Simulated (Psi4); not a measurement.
# HF/cc-pVDZ run of C2H7N (ethanamine)

Aim: the vertical ionisation energy of C2H7N (ethanamine) at HF/cc-pVDZ, from 2 runs. 

Program for the calculation: Psi4 1.11.

## (1) Starting point

C2H7N: 10 atoms, total charge 0, spin state singlet. As SMILES, `CCN`. Geometry: relaxed at PBE0-D4/def2-TZVP. This is one conformer, not always the lowest.

Bond lengths: C1–C2 1.521 Å, C2–N3 1.454 Å, C1–H4 1.094 Å, C1–H5 1.094 Å, C1–H6 1.094 Å, C2–H7 1.095 Å, C2–H8 1.095 Å, N3–H9 1.013 Å, N3–H10 1.013 Å. Some angles: C1–C2–N3 115.8°, C1–C2–H7 109.6°, C1–C2–H8 109.6°, N3–C2–H7 107.7°, N3–C2–H8 107.7°, C2–C1–H4 111.5°, C2–C1–H5 110.9°, C2–C1–H6 110.9°, C2–N3–H9 110.3°, C2–N3–H10 110.3°.

## (2) Energy and forces at HF/cc-pVDZ

File c2h7n.xyz:

```xyz
10
C2H7N
C     -0.786000     0.493000    -0.521100
C      0.079100    -0.652700    -0.018000
N      1.196800    -0.274900     0.831400
H     -1.603400     0.130900    -1.151600
H     -0.194800     1.198600    -1.112400
H     -1.227000     1.045500     0.313900
H      0.480900    -1.211500    -0.869300
H     -0.539300    -1.362800     0.540400
H      0.864200     0.221000     1.650200
H      1.812700     0.361800     0.339500
```

File run.py:

```python
import psi4

psi4.set_memory('1600 MB')
psi4.set_num_threads(1)
psi4.core.set_output_file('c2h7n.out', False)

with open('c2h7n.xyz') as f:
    atoms = ''.join(f.readlines()[2:])
molecule = psi4.geometry('0 1\n' + atoms + 'symmetry c1')

psi4.set_options({
    'basis': 'cc-pVDZ',
    'puream': True,
    'e_convergence': 1e-09,
    'd_convergence': 1e-08,
    'scf_type': 'pk',
})

result, w = psi4.gradient('hf', return_wfn=True)
print('gradient / Eh bohr^-1')
print(result.np.round(6))
print(f'energy = {w.energy():.10f} Eh')
```

Started as:

```
$ python run.py
```

c2h7n.out:

```text
[...]
  Running in c1 symmetry.
[...]
  Nuclear repulsion =   83.057808047011150
[...]
  Multiplicity = 1
[...]
  Nalpha       = 13
  Nbeta        = 13
[...]
    Number of basis functions: 77
[...]
   @RHF iter   1:  -134.14751131148955   -4.90501e-01   5.65288e-03 DIIS/ADIIS
[...]
   @RHF iter  11:  -134.26242078404022   -1.37845e-11   8.09480e-09 DIIS
[...]
    Orbital Energies [Eh]
    ---------------------
    Doubly Occupied:
       1A    -15.534629     2A    -11.247307     3A    -11.218268
       4A     -1.174179     5A     -0.985803     6A     -0.827035
       7A     -0.667674     8A     -0.595244     9A     -0.565650
      10A     -0.563411    11A     -0.502776    12A     -0.477530
      13A     -0.382487
[...]
  @RHF Final Energy:  -134.26242078404022
   => Energetics <=
    Nuclear Repulsion Energy =             83.0578080470111502
    One-Electron Energy =                -345.1564715812579038
    Two-Electron Energy =                 127.8362427502064946
    Total Energy =                       -134.2624207840402164
[...]
 Multipole Moments:
 ------------------------------------------------------------------------------------
     Multipole            Electronic (a.u.)      Nuclear  (a.u.)        Total (a.u.)
 ------------------------------------------------------------------------------------
 L = 1.  Multiply by 2.5417464519 to convert [e a0] to [Debye]
 Dipole X            :          1.2935728           -1.5298814           -0.2363087
 Dipole Y            :         -0.7071827            1.1434262            0.4362435
 Dipole Z            :          0.8601285           -0.9842426           -0.1241141
 Magnitude           :                                                    0.5114240
[...]
  -Total Gradient:
     Atom            X                  Y                   Z
    ------   -----------------  -----------------  -----------------
       1        0.001396497312    -0.002275259985     0.000794016635
       2       -0.001530082121     0.003874699170    -0.000703237815
       3       -0.001614478982    -0.004881976365    -0.001830072492
       4       -0.000398093934     0.000183766371    -0.000276985400
       5        0.000093566069    -0.000256776055     0.000120271158
       6        0.000183302212    -0.000253251265     0.000005944588
       7        0.000324172054    -0.000642984582    -0.000582338798
       8       -0.000394722943    -0.000759027261     0.000399963114
       9       -0.002290327168     0.002055096863     0.005559748967
      10        0.004230167502     0.002955713108    -0.003487309957
[...]
```

On the terminal:

```text
gradient / Eh bohr^-1
[[ 1.396e-03 -2.275e-03  7.940e-04]
 [-1.530e-03  3.875e-03 -7.030e-04]
 [-1.614e-03 -4.882e-03 -1.830e-03]
 [-3.980e-04  1.840e-04 -2.770e-04]
 [ 9.400e-05 -2.570e-04  1.200e-04]
 [ 1.830e-04 -2.530e-04  6.000e-06]
 [ 3.240e-04 -6.430e-04 -5.820e-04]
 [-3.950e-04 -7.590e-04  4.000e-04]
 [-2.290e-03  2.055e-03  5.560e-03]
 [ 4.230e-03  2.956e-03 -3.487e-03]]
energy = -134.2624207840 Eh
```

Wall time 2.9 s (1 thread of AMD EPYC 9R45 (Zen 5), shared host); peak memory 0.27 GiB.

## (3) The doublet cation: a single-point energy at UHF/cc-pVDZ

File job.inp:

```
memory 1600 mb

molecule system {
  1 2
  C     -0.786000     0.493000    -0.521100
  C      0.079100    -0.652700    -0.018000
  N      1.196800    -0.274900     0.831400
  H     -1.603400     0.130900    -1.151600
  H     -0.194800     1.198600    -1.112400
  H     -1.227000     1.045500     0.313900
  H      0.480900    -1.211500    -0.869300
  H     -0.539300    -1.362800     0.540400
  H      0.864200     0.221000     1.650200
  H      1.812700     0.361800     0.339500
  symmetry c1
}

set globals {
  reference uhf
  puream true
  e_convergence 1e-09
  d_convergence 1e-08
  scf_type pk
  maxiter 200
}

energy_value, wavefunction = energy('hf/cc-pVDZ', return_wfn=True)
oeprop(wavefunction, 'MULLIKEN_CHARGES', 'MAYER_INDICES', 'DIPOLE', title='HF')
```

Started as:

```
$ psi4 job.inp job.out -n 1
```

job.out:

```text
[...]
  Running in c1 symmetry.
[...]
  Nuclear repulsion =   83.057808047011150
[...]
  Multiplicity = 2
[...]
  Nalpha       = 13
  Nbeta        = 12
[...]
    Number of basis functions: 77
[...]
   @UHF iter   1:  -133.87278014082059   -2.15770e-01   4.21172e-03 DIIS/ADIIS
[...]
   @UHF iter  16:  -133.96430187427669   -2.10321e-12   4.38142e-09 DIIS
[...]
   @S^2 Observed:                7.607745923E-01
[...]
    Orbital Energies [Eh]
    ---------------------
    Alpha Occupied:
       1A    -15.970988     2A    -11.500922     3A    -11.436734
       4A     -1.569078     5A     -1.245173     6A     -1.091706
       7A     -1.022036     8A     -0.932218     9A     -0.896131
      10A     -0.815892    11A     -0.748105    12A     -0.723991
      13A     -0.705269
    Alpha Virtual:
      14A     -0.054109    15A      0.000076    16A      0.022260
      17A      0.056661    18A      0.075570    19A      0.094324
      20A      0.107579    21A      0.143389    22A      0.197727
      23A      0.378517    24A      0.399575    25A      0.415130
[...]
  @UHF Final Energy:  -133.96430187427669
   => Energetics <=
    Nuclear Repulsion Energy =             83.0578080470111502
    One-Electron Energy =                -337.8636701322997169
    Two-Electron Energy =                 120.8415602110118812
    Total Energy =                       -133.9643018742766856
  UHF NO Occupations:
  HONO-2 :   11  A 1.9985642
  HONO-1 :   12  A 1.9979706
[...]
 Multipole Moments:
 ------------------------------------------------------------------------------------
     Multipole            Electronic (a.u.)      Nuclear  (a.u.)        Total (a.u.)
 ------------------------------------------------------------------------------------
 L = 1.  Multiply by 2.5417464519 to convert [e a0] to [Debye]
 Dipole X            :          2.4120651           -1.5298814            0.8821837
 Dipole Y            :         -0.9353780            1.1434262            0.2080483
 Dipole Z            :          1.6451395           -0.9842426            0.6608969
 Magnitude           :                                                    1.1217472
[...]
  Mulliken Charges: (a.u.)
   Center  Symbol    Alpha    Beta     Spin     Total
       1     C     3.08217  3.00420  0.07798 -0.08637
       2     C     2.97612  3.06781 -0.09169 -0.04394
       3     N     3.94948  2.89626  1.05322  0.15426
       4     H     0.44222  0.42983  0.01239  0.12795
       5     H     0.45664  0.46118 -0.00454  0.08218
       6     H     0.45664  0.46118 -0.00454  0.08218
       7     H     0.44209  0.43006  0.01202  0.12785
       8     H     0.44208  0.43006  0.01202  0.12786
       9     H     0.37626  0.40969 -0.03343  0.21405
      10     H     0.37630  0.40972 -0.03342  0.21397
[...]
```

It took 1.7 s on 1 thread of AMD EPYC 9R45 (Zen 5), shared host; peak memory 0.28 GiB.

## (4) Results

Level: HF/cc-pVDZ.

```
                                          quantity          value
                       singlet C2H7N: total energy  -134.26242 Eh
                      singlet C2H7N: dipole moment         1.30 D
                        singlet C2H7N: HOMO energy      -10.41 eV
                        singlet C2H7N: LUMO energy        4.92 eV
                      singlet C2H7N: HOMO–LUMO gap       15.33 eV
           singlet C2H7N: largest force on an atom     0.327 eV/Å
                      doublet cation: total energy  -133.96430 Eh
doublet cation: HOMO energy (highest over α and β)      -19.14 eV
 doublet cation: LUMO energy (lowest over α and β)       -5.99 eV
                              doublet cation: ⟨S²⟩          0.761
vertical ionisation energy (to the doublet cation)       8.112 eV
```

In words: Removing an electron at fixed nuclei costs 8.11 eV (187 kcal/mol). The largest force (singlet C2H7N) is 0.33 eV/Å: the shape isn't a stationary point for this species at this level. −ε(HOMO) before ionisation, 10.41 eV, is 2.30 eV above this ionisation energy.
